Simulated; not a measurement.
in.yaml

```yaml
crystal:
  periodic: [false, false, false]
  atoms:
    - {symbol: B, position_ang: [0.000000, -0.088688, 1.080994]}
    - {symbol: P, position_ang: [0.000000, -0.001892, -0.392388]}
    - {symbol: H, position_ang: [0.000000, 1.009391, 0.463422]}
basis:
  gaussian: {orbitals: 6-31G}
magnetization: {spin_polarized: false, initial_magnetization: 1}
correlation: {method: fci, electrons: outside_noble_gas}
```

```sh
$ dft run in.yaml --threads 1 --pin off --events-out ev --progress --plain --max-ram 2393MiB
```

Problem. Roughly how long does this take on 1 thread of Arm Neoverse V1, shared host, and how much host memory?

Solution. 99 s wall and 1.2 GiB.

```
507 factors; integrals over basis functions are off by at most 5.9e-8 eV
mean field evaluation 1: about -9950.4267 eV, gradient 1.1e1 eV
mean field evaluation 2: about -9950.4386 eV, gradient 1.1e1 eV
mean field evaluation 4: about -9951.6783 eV, gradient 1.7e0 eV
mean field evaluation 8: about -9951.7121 eV, gradient 3.9e-4 eV
mean field -9951.71211344 eV, -365.7186746562 hartree, gradient 1.9e-6 eV, S^2 0.750000; 0 other end points of the search recorded, 0 dependent functions left out
mean field evaluation 16: about -9951.6352 eV, gradient 2.2e0 eV
6 core orbitals not correlated: weight in the atoms' cores, before any rotation towards them, 1.000 or more for the frozen orbitals, at most 0.000 for the correlated occupied ones
reference -9951.71211344 eV, -365.7186746562 hartree; 5, 4 occupied and 13, 14 virtual orbitals, 507 factors
state -9955.12414194 eV, -365.8440643908 hartree
Total energy: -9955.12414194 eV, -365.8440643908 hartree
```

Natural occupations: 1.9848 1.9553 1.9479 1.9231 0.9976 0.0728 0.0442 0.0219 0.0162 0.0093 0.0068 0.0057 0.0048 0.0041 0.0019 0.0016 0.0012 0.0008.
